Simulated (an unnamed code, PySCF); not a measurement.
Species: C4H3O, net charge 0, doublet state. It need not be the lowest isomer of its formula. 
Geometry from a B3LYP-D3(BJ)/def2-TZVP (unnamed code) optimisation:
```
C
C 1 1.3541
H 2 1.0744 1 134.70
H 1 1.0774 2 126.30 3 0.00
O 2 1.3837 3 115.79 1 -180.00
C 5 1.3270 2 105.68 3 180.00
C 6 1.3513 5 114.05 2 0.00
H 7 1.0745 6 128.18 5 -180.00
```
Charge 0, spin multiplicity 2.

Dipole moments at this geometry, in debye (magnitudes).

```tsv
level	program	dipole (D)
HF/def2-TZVPD	PySCF	1.54
SVWN5/def2-TZVPD	unnamed code	1.42
PBE/def2-TZVPD	unnamed code	1.34
BLYP/def2-TZVPD	unnamed code	1.37
revPBE/def2-TZVPD	unnamed code	1.31
B3LYP/def2-TZVPD	unnamed code	1.39
PBE0/def2-TZVPD	unnamed code	1.36
BHLYP/def2-TZVPD	unnamed code	1.42
TPSSh/def2-TZVPD	PySCF	1.36
r2SCANh/def2-TZVPD	unnamed code	1.33
M06-2X/def2-TZVPD	PySCF	1.36
LC-wPBE/def2-TZVPD	unnamed code	(withheld)
wB97M-V/def2-TZVPD	unnamed code	(withheld)
```

### Question
Fill in the missing entries.

### Answer

- LC-wPBE/def2-TZVPD, dipole (D): 1.39
- wB97M-V/def2-TZVPD, dipole (D): 1.39
